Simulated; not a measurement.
A first try at a ranking of conformers of C4H5FO, SMILES CC(F)C=C=O, using the program through its Python package.

The script, `conformers_c4h5fo.py`:
```python
"""Conformer energies of C4H5FO."""

import dft as az
from rdkit import Chem
from rdkit.Chem import AllChem


def main() -> None:
    rd = Chem.AddHs(Chem.MolFromSmiles("CC(F)C=C=O"))
    ids = list(AllChem.EmbedMultipleConfs(rd, numConfs=20, randomSeed=241, pruneRmsThresh=0.4))
    field = [energy for _, energy in AllChem.MMFFOptimizeMoleculeConfs(rd)]
    distinct = {round(e, 2): i for i, e in zip(ids, field)}
    chosen = sorted(distinct.items())[:5]
    found = []
    for force_field, index in chosen:
        geometry = az.Crystal.molecule()
        for atom, xyz in zip(rd.GetAtoms(), rd.GetConformer(index).GetPositions()):
            geometry = geometry.atom(atom.GetSymbol(), xyz.round(5).tolist())
        calc = (
            geometry.calculation()
            .basis(gaussian="6-31G*")  # the orbital basis, by name
            .functional("r2scan")
            .basis(500)  # a bare number is in eV
        )
        found.append(calc.run().report["free_energy_ev"])
    print("conformer   MMFF (kcal/mol)   this level (kcal/mol)")
    for (force_field, index), e in zip(chosen, found):
        print(f"{index:9d} {force_field - chosen[0][0]:17.2f} {23.060548 * (e - min(found)):17.3f}")


if __name__ == "__main__":
    main()
```

```console
$ python conformers_c4h5fo.py
Traceback (most recent call last):
  File "conformers_c4h5fo.py", line 32, in <module>
    main()
    ~~~~^^
  File "conformers_c4h5fo.py", line 25, in main
    found.append(calc.run().report["free_energy_ev"])
                 ~~~~~~~~^^
  ...
dft.RefusalError: invalid value for `basis.gaussian`: such a run doesn't read basis.ecutwfc; remove what it names
```
(Library frames cut from the traceback.)

Find the fault and give the corrected script.

The fault: a plane-wave cutoff beside a Gaussian basis. Mended:

```diff
--- before
+++ after
@@ -22,3 +22,2 @@
             .functional("r2scan")
-            .basis(500)  # a bare number is in eV
         )
```

The mended script runs so:

```console
$ python conformers_c4h5fo.py
conformer   MMFF (kcal/mol)   this level (kcal/mol)
        5              0.00             0.024
        2              1.67             0.000
```

The conformers keep their force-field geometries. Finished in 12 s on 1 thread of Arm Neoverse V2, on a shared host, peak memory 0.27 GiB.
